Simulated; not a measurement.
Input file for the program: R-r2SCAN/def2-TZVPPD on CHN (SMILES C#N) with ghost functions, monomers drawn apart or pushed together. Files ending in .json are basis or fitting sets from the Basis Set Exchange.

Input:
```yaml
crystal:
  periodic: [false, false, false]
  atoms:
    - {symbol: C, position_ang: [-0.48991482, -0.47035770, 4.24867105]}
    - {symbol: N, position_ang: [-0.18849617, 0.12903262, 5.17808011]}
    - {symbol: H, position_ang: [-0.76684524, -1.02175990, 3.37771535]}
basis:
  gaussian:
    orbitals: def2-TZVPPD.json
    ghost_atoms:
      - {symbol: Si, position_ang: [0.14733437, 0.13955350, 0.02510142]}
      - {symbol: H, position_ang: [-0.52057854, 1.42005955, 0.34303696]}
      - {symbol: H, position_ang: [-0.59881188, -0.96454508, 0.67923649]}
      - {symbol: H, position_ang: [1.53250771, 0.15005967, 0.54314780]}
      - {symbol: H, position_ang: [0.15037037, -0.08617688, -1.43614751]}
hamiltonian:
  xc: {name: r2SCAN}
scf: {lower_state_search: off}
```

The head of its log:

```
WARN dft: RAYON_NUM_THREADS=1 ignored (pool sized by the plan → 1); use --threads N
Functional definition: r2SCAN
these checks for a lower state are left out or cut short: stability, starts, cluster_reference, orbital_swaps, neighbouring_geometries, increment
integrals: 0.09 GiB planned
922 factors; their error is unknown
mean field: 0.72 GiB planned
mean field evaluation 1: about -2537.8048 eV, gradient 4.4e1 eV
mean field evaluation 2: about -2527.7061 eV, gradient 7.7e1 eV
```

Task: Predict the final total energy.

Result: -93.4048 hartree.
